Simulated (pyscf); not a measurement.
HO–GeH₃ (SMILES [OH][GeH3]) → GeH₂ (SMILES [GeH2]) [singlet] + H₂O (SMILES O), a 1,1-elimination (singlet surface; Ge–O, Ge–H broken, H–O formed). PySCF, gas phase, ωB97X-D3(BJ)/def2-SVP geometries. Correlated levels are frozen-core, on RHF or UHF. ΔMP2 is the change of the MP2 total energy from the triple- to the quadruple-zeta basis. Energies in kcal/mol from the reactant's lowest minimum found.

Small-basis levels: PySCF, no dispersion term, spherical d functions. AM1 to PM7: differences of heats of formation from MOPAC. GFN2-xTB: tblite. Cost: rough CPU time at the saddle relative to B3LYP/6-31G*+LANL2DZ, from one job on a shared machine.

| level | barrier | reaction energy | cost |
|---|---|---|---|
| HF/3-21G | 82.0 | +58.1 | 0.1 |
| HF/6-31G*+LANL2DZ | 80.4 | +39.8 | 0.1 |
| SVWN5/6-31G*+LANL2DZ | 49.7 | +52.2 | 0.8 |
| PBE/6-31G*+LANL2DZ | 52.4 | +46.7 | 1 |
| B3LYP/STO-3G | 70.2 | +100.5 | 0.9 |
| B3LYP/3-21G | 59.8 | +66.3 | 1 |
| B3LYP/LANL2DZ | 59.7 | +46.0 | 0.9 |
| B3LYP/def2-SVP | 57.7 | +43.8 | 2 |
| GFN2-xTB | 56.4 | +32.3 | – |
| AM1 | 45.3 | +49.1 | – |
| PM3 | 64.5 | +57.4 | – |
| PM7 | 45.7 | +65.5 | – |
| CCSD(T)/def2-TZVPP + ΔMP2(QZVPP) | 62.3 | +44.9 | – |

Against the last row the barrier runs from -16.9 (AM1) to +19.8 kcal/mol (HF/3-21G). At SVWN5/6-31G*+LANL2DZ, B3LYP/STO-3G, B3LYP/3-21G, AM1, PM7 this geometry lies under one side, so the entry may be no barrier of that level: it is a single point on another level's saddle. CCSD(T)/def2-TZVPP + ΔMP2(QZVPP) has limits of its own. On the product side the descent ends in an adduct with a Ge–O contact, 16.6 kcal/mol under the separated species and 33.0 kcal/mol under the saddle at ωB97X-D3(BJ)/def2-TZVP. What is counted as broken (Ge–O) persists as a longer contact in the product adduct; parting that adduct is a step of its own. At ωB97X-D3(BJ) the barrier from the zero used here is 64.6 kcal/mol. This is the saddle that the search found; another between the same sides may lie lower. The CCSD(T) − MP2 part came from the unnamed code, without density fitting, on the same reference. The frozen core leaves the outer d or s,p core shells of the metals and heavy elements correlated in the MP2 and CC values, and def2-TZVPP describes them poorly, which can shift differences by a few kcal/mol. In the def2 sets elements up to Kr have no core potential.
